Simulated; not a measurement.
# HNC⁺, doublet: the ladder up to UCCSDTQ

Geometry: that of the HNC, triplet, kept fixed.

```xyz
3

N     0.0000   -0.1237    0.5266
C     0.0000    0.0813   -0.7051
H     0.0000    0.7504    1.0848
```

Basis cc-pVDZ. Only valence electrons are correlated (noble-gas cores frozen), which leaves 9 electrons in 31 orbitals. Prefix R: restricted or restricted open-shell reference; prefix U: unrestricted. Active spaces: valence = (9e, 9o) chosen from the atoms' valence shells.

Full CI isn't at hand for all of this; UCCSDTQ serves as the reference, and is uncertain by about the last step of the cluster series. The frozen core follows each run's orbitals, which can shift R against U totals by a few meV.

Unrestricted rows (U) aren't spin-pure: their determinants' ⟨S²⟩ exceeds S(S+1) by up to 0.63, so they mix in states of higher spin. For open shells CISD is restricted-active-space CI with the open shells as a complete middle space.

The UHF ⟨S²⟩ is 1.382 and the T1 diagnostic (RCCSD) is 0.0509. The largest doubles amplitude (RCCSD) is 0.129 and the T1 diagnostic (UCCSD) is 0.0964.

Q: From what is known of these methods and the diagnostics, rank them by the size of their error in total energy against UCCSDTQ in cc-pVDZ, smallest first (an estimate: the text doesn't fix the numbers).
A. UMP2
B. UCCSDT(Q)
C. CISD
D. MRCISD+Q(relaxed) (valence space)
E. NEVPT2 (valence space)

A: D (1.0 kJ/mol), B (2.3 kJ/mol), E (64.2 kJ/mol), C (104.2 kJ/mol), A (175.8 kJ/mol).

All errors are against UCCSDTQ in cc-pVDZ. Below it: MRCISD+Q(relaxed) (valence space), UCCSDT(Q). With T1 at 0.051 and a doubles amplitude of 0.13 one determinant is a poor start. Within each family the higher level lies nearer, as is usual though not guaranteed.

Natural occupations of CASSCF (valence space) about the gap: 1.985 1.968 1.903 1.897 1.012 0.101 0.093 0.022 0.018; effectively unpaired electrons, Σ n²(2−n)², 1.15.

Run times: 91 timed runs behind this (inputs of 3 atoms) needed 0.18 s to 1.8 min of wall time each (median 1.7 s), on 1 to 2 threads of AMD EPYC 7R13, plus one NVIDIA H100 GPU for 9 of the runs. For example: CCSD(T)/cc-pVDZ (9 runs), 0.27 to 4.8 s each on one thread; CCSDT(Q)/cc-pVDZ (9 runs), 2.3 to 20 s each on one thread; CCSDTQ/cc-pVDZ (9 runs), 8.5 s to 1.8 min each on one NVIDIA H100 GPU, with 2 threads. Each time covers all that its run computed. The hosts and some GPUs were shared with other jobs. The program was a development build.
